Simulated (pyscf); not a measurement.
H₂Si=S (SMILES [SiH2]=S) + H₂S (SMILES S) -> HS–SH (SMILES SS) + SiH₂ (SMILES [SiH2]) [singlet], a concerted two-bond exchange (singlet surface; S–Si, H–S broken, S–S, H–S formed). Single points on ωB97X-D3(BJ)/def2-SVP structures (PySCF, gas phase). Correlated levels are frozen-core, on RHF or UHF. ΔMP2 is the change of the MP2 total energy from the triple- to the quadruple-zeta basis. Energies in eV from the separated reactants.

Small-basis levels: PySCF, no dispersion term, spherical d functions. AM1 to PM7: differences of heats of formation from MOPAC, which are fitted to 298 K values and so differ in kind from electronic energies by zero-point and thermal terms. Cost: rough CPU time at the saddle relative to B3LYP/6-31G*, from one job on a shared machine.

```
level                             barrier  reaction energy        cost
--------------------------------  -------  ---------------  ----------
HF/3-21G                             3.08            +2.08        0.07
HF/6-31G*                            3.54            +2.20        0.09
MP2/6-31G*                           2.41            +2.56         0.1
SVWN5/6-31G*                         1.23            +2.41         0.9
BP86/6-31G*                           [?]            +2.31           1
B3LYP/3-21G                          1.73            +2.34         0.7
B3LYP/6-31G*                         2.05            +2.26           1
M06-2X/6-31G*                        2.34            +2.25           2
B3LYP/6-311+G**                      2.02            +2.31           2
PBE/def2-SVP                         1.43            +2.35           2
AM1                                  1.05            +1.80           –
PM7                                   [?]            +2.64           –
CCSD(T)/def2-TZVPP + ΔMP2(QZVPP)      [?]            +2.30           –
```

**Question.** What belongs in the gaps?

**Answer.** 
- BP86/6-31G*, barrier: 1.62
- PM7, barrier: 1.90
- CCSD(T)/def2-TZVPP + ΔMP2(QZVPP), barrier: 2.01

Against the last row the barrier runs from -0.96 (AM1) to +1.53 eV (HF/6-31G*). CCSD(T)/def2-TZVPP + ΔMP2(QZVPP) has limits of its own. On the product side the descent ends in an adduct with a S–Si contact, 1.04 eV under the separated species and 1.13 eV under the saddle at ωB97X-D3(BJ)/def2-TZVP. At CCSD(T) the saddle lies under the separated products, which points to a path from their complex (located at ωB97X-D3(BJ) alone), and parting the products costs more than the saddle. What is counted as broken (S–Si) persists as a longer contact in the product adduct; parting that adduct is a step of its own. The reactants may also form a dative adduct at H₂Si=S; it and routes through it were not searched. At ωB97X-D3(BJ)/def2-TZVP the barrier from the zero used here is 2.41 eV. The same reactants have a lower exit, to HS–SiH₂–SH (barrier -0.15 eV at ωB97M-D3(BJ)/def2-TZVP, against +2.38 eV here). This is the saddle that the search found; another between the same sides may lie lower. One closed-shell reference is unstable to symmetry breaking; treat the single-reference values with care. The CCSD(T) − MP2 part came from the unnamed code, without density fitting, on the same reference.
